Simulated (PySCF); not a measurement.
Compound: 1-chlorocyclopentene, C₅H₇Cl.
Numbering: `[Cl:1][C:2]1=[CH:3][CH2:4][CH2:5][CH2:6]1`

Structure used (PBE0-D3(BJ)/def2-TZVP), in Å, numbered top down from 1:
```
atom  x, y, z in Å
Cl1    2.164    1.941   -0.691
C2     0.866    0.901   -0.261
C3    -0.246    1.266    0.364
C4    -1.177    0.099    0.505
C5    -0.288   -1.111    0.157
C6     0.892   -0.545   -0.647
H7    -0.478    2.273    0.683
H8    -2.021    0.200   -0.189
H9    -1.608    0.020    1.507
H10   -0.828   -1.890   -0.381
H11    0.090   -1.554    1.081
H12    0.752   -0.642   -1.730
H13    1.845   -1.022   -0.406
```

Definitions: NICS(0) = −σiso at the ring centroid; NICS(1) = −σiso and NICS(1)zz = −σzz at ±1 Å along the ring normal z. Level: GIAO B97-2/pcSseg-2 (PySCF, non-relativistic, gas phase) on the PBE0-D3(BJ)/def2-TZVP geometry, one conformer.

Ring bond lengths (Å): C2–C3 1.327, C3–C4 1.499, C4–C5 1.541, C5–C6 1.536, C6–C2 1.497.

Task: What do the NICS probes read (ppm)?

Result: 
```tsv
ring	type	NICS(0)	NICS(1), two faces	NICS(1)zz, two faces	rms pucker (Å)	centre to ring atoms, mean (Å)
C2–C3–C4–C5–C6	5-membered carbocycle; formal bonds 1 double, 4 single	-3.5	-1.8 / -2.8	-1.3 / -2.4	0.10	1.25
```

Task: What can be read from them?

Result: 
- C2–C3–C4–C5–C6: mean NICS(1)zz -1.8 ppm, near zero. C4, C5, C6 have four or more neighbours, and the NICS criterion for π rings isn't applied.

Task: At the second NICS(1) probe listed for ring C2–C3–C4–C5–C6, 1 Å off the ring, what do the in-plane components average?

Result: The isotropic value is a third of the trace: (3 × -2.8 − (-2.4))/2 = -3.0 ppm.

Task: How do the values depend on the level or the medium?

Result: 
| level | NICS(0), C2–C3–C4–C5–C6 | mean NICS(1)zz, C2–C3–C4–C5–C6 |
| --- | --- | --- |
| B97-2/pcSseg-2, gas | -3.5 | -1.8 |
| KT3/pcSseg-2, gas | -3.8 | -2.1 |
| PBE0/pcSseg-2, gas | -3.4 | -1.8 |
| wB97X-D/pcSseg-2, gas | -3.3 | -1.8 |
| WP04/pcSseg-2, IEF-PCM chloroform | -3.6 | -1.6 |
| wB97X-D/pcSseg-2, IEF-PCM chloroform | -3.2 | -1.7 |

The geometry is the same throughout; the continuum's cavity takes Bondi-type radii × 1.2.

Wall time of the runs with 13 atoms in the input: B97-2/pcSseg-2 NMR shielding, 74 s; WP04/pcSseg-2 NMR shielding, 77 s; PBE0/pcSseg-2 NMR shielding, 88 s; wB97X-D/pcSseg-2 NMR shielding (2 runs), 95 to 98 s each; KT3/pcSseg-2 NMR shielding, 1.7 min. They ran on one thread of Arm Neoverse N1. This isn't a like-for-like benchmark. The hosts were shared with other jobs, which can slow a run.
